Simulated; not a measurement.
Born–Oppenheimer molecular dynamics of C3H5NS (10 atoms, charge 0, multiplicity 1). It starts at the highest image of a converged band. Of that band: The profile has 2 maxima (images 1, 4) with wells between them (image 2): this band takes more than one step, which may be the mechanism or a detour left from its start path. Neighbouring images differ by up to 1.9 eV, so the band resolves the path poorly. A vibrational analysis at the climbing image gives one clearly imaginary mode, 961i cm⁻¹: a first-order saddle point.

Method: UKS PBE0/def2-SVP.

| Quantity | Value |
| --- | --- |
| ensemble | NVE (velocity Verlet) |
| time step | 0.5 fs |
| steps asked | 200 |
| starting velocities drawn for | 300 K |
| seed | 7841 |

First frame:

```xyz
10
Properties=species:S:1:pos:R:3
N -1.650 0.180 0.199
C -0.286 0.032 0.179
C 0.496 -1.060 0.591
S 2.005 -0.294 0.225
C 0.690 0.943 -0.274
H -2.191 -0.666 0.072
H -2.010 0.961 -0.333
H 0.322 -2.135 0.634
H 0.850 2.008 -0.101
H 1.857 -0.020 -1.190
```

(1) How far do the bonds stretch over the last three quarters of this one trajectory? (Pairs bonded in most of those frames.)

Answers

(1) 
```csv
bond,mean (Å),spread (Å),shortest,longest
N1–C2,1.365,0.017,1.34,1.40
N1–H6,1.014,0.017,0.99,1.04
N1–H7,1.013,0.016,0.99,1.04
C2–C3,1.412,0.025,1.37,1.46
C2–C5,1.421,0.028,1.37,1.47
C3–S4,1.763,0.018,1.73,1.82
C3–H8,1.090,0.012,1.07,1.11
S4–C5,1.816,0.061,1.72,1.92
S4–H10,1.387,0.012,1.36,1.41
C5–H9,1.096,0.029,1.05,1.14
```

Mean temperature of the second half: 319 K. The conserved energy stayed within 0.17 meV per atom of its start (net change 0.11 meV per atom), so the integration is sound. A run of 0.1 ps of so small a system gives no equilibrium averages. The orbitals stay closed-shell, which can raise the energy where a bond breaks towards radicals; this wasn't checked here.

Time of the run: 6.5 min on 2 threads of Intel(R) Xeon(R) 6975P-C (Granite Rapids), with other jobs on the host, peak memory 0.32 GiB.
